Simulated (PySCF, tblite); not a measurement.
**butadiene monoxide (C₄H₆O): isotopologues and vibrational averages**

How do isotopes change the rotational constants and shieldings of butadiene monoxide (C₄H₆O) (`C=C[C@@H]1CO1`)?

Programs: PySCF 2.14.0 with density-fitted response routines of our own, and tblite 0.8.0. All values are computed, except where a source is named. Atoms count from 0 throughout.

## (1) The molecule as given

11 atoms, charge 0, multiplicity 1; geometry from: force field or distance geometry start.

Bonds of the start (Å): C0–C1 1.28, C0–H5 1.12, C0–H6 1.12, C1–C2 1.53, C1–H7 1.11, C2–C3 1.47, C2–H8 1.10, C2–O4 1.35, C3–H10 1.14, C3–H9 1.06, C3–O4 1.44.

## (2) GFN2-xTB relaxation, lowest of a short conformer search

The job: settings as JSON, then the geometry in Å.

```
{"job": {"xc": "GFN2-xTB", "basis": "xTB", "kind": "relax"}, "charge": 0, "multiplicity": 1}
C     -1.871300     0.311900     0.053900
C     -0.844100    -0.323700     0.462500
C      0.523300     0.348300     0.585600
C      1.739100    -0.329600     0.123900
O      1.370400    -0.160200     1.507300
H     -2.899500    -0.127700    -0.028800
H     -1.708500     1.378200    -0.237400
H     -0.907400    -1.371500     0.819400
H      0.485900     1.419900     0.323700
H      2.627100     0.201900    -0.108900
H      1.506600    -1.336800    -0.347500
```

Command:

```bash
OMP_NUM_THREADS=1 python ens_run.py task.json out
```

One launch serves the whole session.

Log:

```text
step      E/eV     max force
  0    -424.62973    3.917
  1    -424.77750    3.830
  2    -424.92977    0.791
  3    -424.97236    0.583
  4    -425.00454    0.704
  5    -425.04516    0.500
  6    -425.07042    0.430
  7    -425.08728    0.289
  8    -425.09488    0.288
  9    -425.09966    0.199
 10    -425.10248    0.166
 11    -425.10466    0.128
 12    -425.10628    0.121
 13    -425.10744    0.092
 14    -425.10822    0.062
 15    -425.10877    0.064
 16    -425.10912    0.044
 17    -425.10931    0.038
 18    -425.10943    0.032
 19    -425.10955    0.035
 20    -425.10970    0.038
 21    -425.10986    0.038
 22    -425.11001    0.036
 23    -425.11012    0.031
 24    -425.11021    0.035
 25    -425.11029    0.029
 26    -425.11039    0.033
 27    -425.11048    0.028
 28    -425.11054    0.024
 29    -425.11058    0.018
 30    -425.11061    0.016
 31    -425.11064    0.014
 32    -425.11066    0.013
 33    -425.11068    0.013
 34    -425.11071    0.014
 35    -425.11073    0.012
 36    -425.11074    0.010
 37    -425.11075    0.009
 38    -425.11076    0.009
 39    -425.11077    0.011
 40    -425.11079    0.014
 41    -425.11080    0.018
 42    -425.11083    0.019
 43    -425.11087    0.021
 44    -425.11094    0.026
 45    -425.11103    0.024
 46    -425.11108    0.017
 47    -425.11112    0.017
 48    -425.11114    0.018
 49    -425.11116    0.012
 50    -425.11118    0.008
 51    -425.11118    0.008
 52    -425.11119    0.008
 53    -425.11120    0.008
 54    -425.11121    0.007
 55    -425.11121    0.006
 56    -425.11122    0.007
 57    -425.11122    0.007
 58    -425.11123    0.008
 59    -425.11124    0.006
 60    -425.11124    0.006
 61    -425.11124    0.004
 62    -425.11124    0.005
 63    -425.11124    0.004
 64    -425.11125    0.002
```

Relaxing gained 0.482 eV and moved the atoms by 0.12 Å on average (rms).

## (3) Tight optimisation and Hessian

The job: settings as JSON, then the geometry in Å.

```
{"job": {"xc": "B3LYP", "basis": "pcSseg-1", "grid": 2, "temperatures": [100, 298.15], "kind": "geom"}, "charge": 0, "multiplicity": 1}
C     -1.909622     0.358928     0.046569
C     -0.821819    -0.284281     0.432308
C      0.504976     0.351315     0.541618
C      1.721293    -0.384767     0.157957
O      1.401697    -0.153558     1.493651
H     -2.862360    -0.134446    -0.029668
H     -1.887669     1.405124    -0.210321
H     -0.851004    -1.331996     0.697693
H      0.517388     1.434032     0.431927
H      2.573420     0.162467    -0.229580
H      1.635397    -1.412136    -0.178511
```

Log:

```text
step   0  E = -6290.3850217 eV  max force = 1.58480
step   1  E = -6290.4308361 eV  max force = 0.17565
step   2  E = -6290.4311408 eV  max force = 0.14375
step   3  E = -6290.4341048 eV  max force = 0.05257
step   4  E = -6290.4343596 eV  max force = 0.04337
step   5  E = -6290.4345046 eV  max force = 0.00313
step   6  E = -6290.4345081 eV  max force = 0.00092
step   7  E = -6290.4345081 eV  max force = 0.00092
step   8  E = -6290.4345083 eV  max force = 0.00015
harmonic wavenumbers (cm-1): 120.1 290.8 341.8 468.8 690.4 819.6 838.0 947.9 948.3 980.4 1023.2 1090.6 1145.0 1160.7 1208.0 1272.0 1305.8 1377.3 1464.9 1518.5 1704.3 3064.7 3099.2 3125.6 3139.8 3152.1 3213.0
```

Run time: 6.5 min. Hardware: 1 thread of Intel Xeon 6975P-C, shared host; peak memory 0.62 GiB.

## (4) Displacements along the modes, parent

The job: settings as JSON, then the geometry in Å.

```
{"job": {"xc": "B3LYP", "basis": "pcSseg-1", "grid": 2, "temperatures": [100, 298.15], "kind": "vib", "mass_numbers": [12, 12, 12, 12, 16, 1, 1, 1, 1, 1, 1]}, "charge": 0, "multiplicity": 1}
C     -1.937732     0.369622     0.071984
C     -0.822325    -0.281429     0.393818
C      0.509965     0.351270     0.481132
C      1.744700    -0.393554     0.173021
O      1.378094    -0.130724     1.522829
H     -2.895299    -0.140236     0.008969
H     -1.933897     1.437772    -0.141157
H     -0.849631    -1.348395     0.617244
H      0.530037     1.435932     0.355512
H      2.618391     0.148686    -0.193218
H      1.679395    -1.438261    -0.136490
```

Log:

```text
mode    cm-1    km/mol   phi_rrr   E(+)/cm-1  E(-)/cm-1
  1    120.13     0.78      -4.3      24.61      24.83
  2    290.84     3.40     -12.2      52.62      53.46
  3    341.83     6.76      -7.0      62.77      63.08
  4    468.83     1.25      29.8      85.54      83.34
  5    690.44     8.63      12.1     125.46     124.81
  6    819.60    10.02     -24.5     146.92     148.77
  7    837.97    28.95     203.2     158.41     143.78
  8    947.94     4.50      16.3     171.99     170.93
  9    948.32    85.51      43.2     172.77     169.57
 10    980.43     5.76      22.0     177.72     176.20
 11   1023.21    20.02      -5.5     185.36     185.66
 12   1090.65     0.56      28.1     198.02     196.03
 13   1144.98     0.38      45.3     208.79     205.55
 14   1160.67     2.20     -21.3     208.51     210.26
 15   1207.98     0.68      97.9     221.04     213.98
 16   1272.04     7.85     143.2     234.33     224.11
 17   1305.82     1.98      58.9     237.65     233.41
 18   1377.32     6.76      24.8     249.04     247.29
 19   1464.90    10.57      56.7     265.89     261.79
 20   1518.54     3.45     113.8     277.74     269.47
 21   1704.29     6.74    -334.6     295.22     319.30
 22   3064.74    24.87   -1337.2     506.24     602.34
 23   3099.25    11.64   -1908.3     494.82     631.75
 24   3125.59     6.16    1246.7     609.95     520.33
 25   3139.76     1.86   -1737.7     507.49     632.24
 26   3152.11    27.58      -4.2     570.04     570.37
 27   3213.02     8.06     694.8     606.41     556.53
```

Wall time 6.7 min (1 thread of Intel Xeon 6975P-C, shared host); peak memory 0.61 GiB.

## (5) Displacements along the modes, 2H at atom 10

The job, as its differences from that of step 4:

```diff
@@ -1,2 +1,2 @@
-{"job": {"xc": "B3LYP", "basis": "pcSseg-1", "grid": 2, "temperatures": [100, 298.15], "kind": "vib", "mass_numbers": [12, 12, 12, 12, 16, 1, 1, 1, 1, 1, 1]}, "charge": 0, "multiplicity": 1}
+{"job": {"xc": "B3LYP", "basis": "pcSseg-1", "grid": 2, "temperatures": [100, 298.15], "kind": "vib", "mass_numbers": [12, 12, 12, 12, 16, 1, 1, 1, 1, 1, 2]}, "charge": 0, "multiplicity": 1}
 C     -1.937732     0.369622     0.071984
```

Log:

```text
mode    cm-1    km/mol   phi_rrr   E(+)/cm-1  E(-)/cm-1
  1    118.87     0.68      -5.0      24.50      24.76
  2    283.18     2.33      -8.3      51.32      51.91
  3    332.65     7.37      -6.2      61.11      61.35
  4    458.56     1.03      27.5      83.63      81.58
  5    671.52     9.17     -13.7     121.19     121.98
  6    773.69     1.03      -2.6     139.47     139.80
  7    827.84    46.42      43.3     150.69     147.59
  8    854.59     4.82     -54.1     151.99     155.87
  9    936.93     7.41      30.2     170.04     167.89
 10    949.02    40.77      -2.1     172.70     172.73
 11    971.89    25.10     103.5     178.80     171.42
 12   1022.18    23.17      -2.6     185.29     185.36
 13   1078.97     4.64      21.7     195.75     194.28
 14   1118.10     0.27     -12.9     202.08     202.93
 15   1200.49     1.87     -99.4     212.65     219.74
 16   1261.36     7.55     124.9     231.70     222.85
 17   1305.37     1.88      57.5     237.51     233.37
 18   1353.36     3.66      18.0     244.66     243.26
 19   1406.78     3.09     -78.6     250.55     256.27
 20   1472.19    12.97     -28.6     264.14     266.17
 21   1704.26     6.68    -334.7     295.21     319.30
 22   2284.77    13.75   -1228.2     370.19     458.37
 23   3097.84     9.01    1526.4     616.78     507.24
 24   3112.99    30.91    1693.4     625.59     504.01
 25   3125.64     7.02    1249.4     610.05     520.24
 26   3140.04     4.74   -1778.8     506.23     633.92
 27   3213.02     8.00     694.8     606.42     556.52
```

Wall time 6.7 min (1 thread of Intel Xeon 6975P-C, shared host); peak memory 0.6 GiB.

## (6) Vibrational averages by isotopologue

The job: settings as JSON, then the geometry in Å.

```
{"job": {"xc": "B3LYP", "basis": "pcSseg-1", "grid": 2, "temperatures": [100, 298.15], "kind": "iso"}, "charge": 0, "multiplicity": 1}
C     -1.937732     0.369622     0.071984
C     -0.822325    -0.281429     0.393818
C      0.509965     0.351270     0.481132
C      1.744700    -0.393554     0.173021
O      1.378094    -0.130724     1.522829
H     -2.895299    -0.140236     0.008969
H     -1.933897     1.437772    -0.141157
H     -0.849631    -1.348395     0.617244
H      0.530037     1.435932     0.355512
H      2.618391     0.148686    -0.193218
H      1.679395    -1.438261    -0.136490
```

Log:

```text
parent
  Be/MHz 17564.522 3115.932 3025.88
  B0/MHz 17399.412 3097.757 3005.576
  ZPE/cm-1 19755.6
  <sigma>(0 K)/ppm 50.090 26.346 119.456 124.847 271.643 25.595 25.350 25.474 27.990 28.059 28.433
2H at atom 10
  Be/MHz 16208.731 3059.553 2959.114
  B0/MHz 16058.045 3041.983 2940.108
  ZPE/cm-1 19038.0
  <sigma>(0 K)/ppm 50.103 26.370 119.543 125.283 272.200 25.596 25.350 25.476 27.995 28.076 28.564
```

Rotational constants (MHz) at equilibrium and in the ground state:

```tsv
isotopologue	Be	B0	zero-point change (cm⁻¹)
parent	17564.5, 3115.9, 3025.9	17399.4, 3097.8, 3005.6	0.0
2H at atom 10	16208.7, 3059.6, 2959.1	16058.0, 3042.0, 2940.1	-717.6
```

Shieldings of the first species (ppm): at equilibrium, the vibrational parts at 0 K, and the averages:

```tsv
atom	equilibrium	anharmonic	harmonic	0 K	100 K	298.15 K
C0	54.80	-0.12	-4.59	50.09	50.04	49.74
C1	30.94	-0.51	-4.08	26.35	26.34	26.26
C2	123.92	-1.58	-2.88	119.46	119.48	119.54
C3	129.65	-1.33	-3.47	124.85	124.82	124.62
O4	288.68	-3.48	-13.56	271.64	271.56	270.70
H5	26.09	-0.04	-0.45	25.60	25.59	25.57
H6	25.84	0.00	-0.50	25.35	25.35	25.35
H7	25.97	-0.04	-0.45	25.47	25.47	25.44
H8	28.63	-0.22	-0.42	27.99	27.99	27.96
H9	28.71	-0.17	-0.48	28.06	28.06	28.05
H10	29.07	-0.17	-0.47	28.43	28.43	28.43
```

Isotope effects on the shieldings at 0 K (ppb; positive means more shielded):

```tsv
atom	2H at atom 10
C0	13
C1	24
C2	87
C3	436
O4	557
H5	1
H6	0
H7	1
H8	4
H9	18
H10	131
```

## (7) Summary of results

| quantity | value |
| --- | --- |
| point group | C1 |
| B0 of the first species | 17399.4, 3097.8, 3005.6 MHz |
| zero-point energy | 19756 cm⁻¹ |
| zero-point change of σ(O4) | -17.04 ppm |

What this shows: Zero-point motion changes the shielding of O4 most, by -17.04 ppm. The largest secondary isotope effect is 557 ppb on O4, 2 bonds from the change (2H at atom 10). The job flags a low mode; perturbation theory is less sure for low modes. Internal rotors are held in one well.
